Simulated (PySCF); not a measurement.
# One shape, several levels: C4H7NO (ethoxyacetonitrile)

We compute a comparison of 3 runs (PBE0/def2-SVP, TPSS/def2-SVP, wB97X/def2-SVP) of C4H7NO (ethoxyacetonitrile). Input form: a Python script.

The results are computed with PySCF 2.14.0.

**1. Starting point**

C4H7NO has 13 atoms, charge 0, and is taken as a singlet. SMILES: `CCOCC#N`. Geometry: relaxed at GFN2-xTB. This is a higher conformer, about 8 kJ/mol above the lowest found by a separate search.

Bond lengths: C1–C2 1.527 Å, C2–O3 1.411 Å, O3–C4 1.409 Å, C4–C5 1.449 Å, C5–N6 1.142 Å, C1–H7 1.086 Å, C1–H8 1.088 Å, C1–H9 1.088 Å, C2–H10 1.101 Å, C2–H11 1.092 Å, C4–H12 1.103 Å, C4–H13 1.104 Å. Some angles: C1–C2–O3 114.1°, C2–O3–C4 114.4°, O3–C4–C5 109.5°, C4–C5–N6 179.0°, C1–C2–H10 110.0°, C1–C2–H11 109.9°, O3–C2–H10 110.0°, O3–C2–H11 104.0°, C2–C1–H7 109.3°, C2–C1–H8 109.9°.

**2. The energy at PBE0/def2-SVP (run 1)**

File calc.py:

```python
from pyscf import gto, dft

molecule = gto.M(
    atom='''
C       -0.242830      -1.657610       0.567510
C        0.619150      -0.889420      -0.431740
O        0.022510       0.292830      -0.917680
C       -0.099380       1.319200       0.039890
C       -0.500530       2.548100      -0.614960
N       -0.819500       3.525000      -1.112500
H        0.199980      -2.632890       0.748990
H       -1.243080      -1.795710       0.163610
H       -0.315010      -1.133160       1.518110
H        1.599080      -0.660040       0.015510
H        0.776760      -1.493740      -1.328050
H       -0.860700       1.079140       0.801050
H        0.863550       1.498300       0.550250
''',
    verbose=3,
    spin=0,
    charge=0,
    max_memory=1860,
    basis='def2-svp',
)

calc0 = dft.RKS(molecule)
calc0.xc = 'pbe0'
calc0.conv_tol = 1e-10
calc0.grids.level = 5
calc0.kernel()
if not calc0.converged:
    calc0 = calc0.newton().run(calc0.mo_coeff, calc0.mo_occ)

e_tot = calc0.e_tot
print('E(%s) = %.9f' % ('PBE0', e_tot))
```

On the command line:

```bash
$ OMP_NUM_THREADS=1 python calc.py
```

The program printed:

```text
converged SCF energy = -286.024772513253
E(PBE0) = -286.024772513
```

Run time: 38 s. Hardware: 1 thread of Intel Xeon at 2.70GHz, shared host; peak memory 0.67 GiB.

**3. The energy at TPSS/def2-SVP (run 2)**

File job.py:

```python
from pyscf import gto, dft

molecule = gto.M(
    atom='''
C     -0.242830    -1.657610     0.567510
C      0.619150    -0.889420    -0.431740
O      0.022510     0.292830    -0.917680
C     -0.099380     1.319200     0.039890
C     -0.500530     2.548100    -0.614960
N     -0.819500     3.525000    -1.112500
H      0.199980    -2.632890     0.748990
H     -1.243080    -1.795710     0.163610
H     -0.315010    -1.133160     1.518110
H      1.599080    -0.660040     0.015510
H      0.776760    -1.493740    -1.328050
H     -0.860700     1.079140     0.801050
H      0.863550     1.498300     0.550250
''',
    max_memory=1860,
    basis='def2-svp',
    verbose=3,
    spin=0,
    charge=0,
)

myscf = dft.RKS(molecule)
myscf.xc = 'tpss'
myscf.conv_tol = 1e-10
myscf.grids.level = 5
myscf.kernel()
if not myscf.converged:
    myscf = myscf.newton().run(myscf.mo_coeff, myscf.mo_occ)

energy = myscf.e_tot
print(f'total energy: {energy:.8f} hartree')
```

On the command line:

```bash
$ OMP_NUM_THREADS=1 python job.py
```

The program printed:

```text
converged SCF energy = -286.406927064252
total energy: -286.40692706 hartree
```

Wall time 78 s (1 thread of Intel Xeon at 2.70GHz, shared host); peak memory 0.73 GiB.

**4. The energy at wB97X/def2-SVP (run 3)**

File mol.xyz:

```xyz
13

C     -0.242830    -1.657610     0.567510
C      0.619150    -0.889420    -0.431740
O      0.022510     0.292830    -0.917680
C     -0.099380     1.319200     0.039890
C     -0.500530     2.548100    -0.614960
N     -0.819500     3.525000    -1.112500
H      0.199980    -2.632890     0.748990
H     -1.243080    -1.795710     0.163610
H     -0.315010    -1.133160     1.518110
H      1.599080    -0.660040     0.015510
H      0.776760    -1.493740    -1.328050
H     -0.860700     1.079140     0.801050
H      0.863550     1.498300     0.550250
```

File input.py:

```python
# CCOCC#N
from pyscf import gto, dft

system = gto.M(
    atom='mol.xyz',
    max_memory=1860,
    verbose=3,
    basis='def2-svp',
    spin=0,
)

calc0 = dft.RKS(system)
calc0.xc = 'wb97x'
calc0.grids.level = 5
calc0.conv_tol = 1e-10
calc0.kernel()
if not calc0.converged:
    calc0 = calc0.newton().run(calc0.mo_coeff, calc0.mo_occ)

energy = calc0.e_tot
print('E(%s) = %.9f' % ('WB97X', energy))
```

On the command line:

```bash
$ OMP_NUM_THREADS=1 python input.py
```

The program printed:

```text
converged SCF energy = -286.283869391709
E(WB97X) = -286.283869392
```

Run time: 57 s. Hardware: 1 thread of Intel Xeon at 2.70GHz, shared host; peak memory 0.67 GiB.

**5. All runs side by side**

```tsv
run	level	energy (Eh)	dipole moment (D)	HOMO energy (eV)	LUMO energy (eV)	wall time
1	PBE0/def2-SVP	-286.024773	4.73	-8.04	0.43	38 s
2	TPSS/def2-SVP	-286.406927	4.56	-6.47	-0.47	78 s
3	wB97X/def2-SVP	-286.283869	4.75	-10.49	2.73	57 s
```

**6. Summary of results**

```
            quantity          value
 run 3: total energy  -286.28387 Eh
run 3: dipole moment         4.75 D
  run 3: HOMO energy      -10.49 eV
  run 3: LUMO energy        2.73 eV
run 3: HOMO–LUMO gap       13.22 eV
```

In words: The dipole moment (its size) runs from 4.56 D (TPSS/def2-SVP) to 4.75 D (wB97X/def2-SVP). The HOMO–LUMO gap runs from 6.00 eV (TPSS/def2-SVP) to 13.22 eV (wB97X/def2-SVP). Totals of different functionals can't be ranked against each other. All runs together took 2.9 min, the longest 78 s.
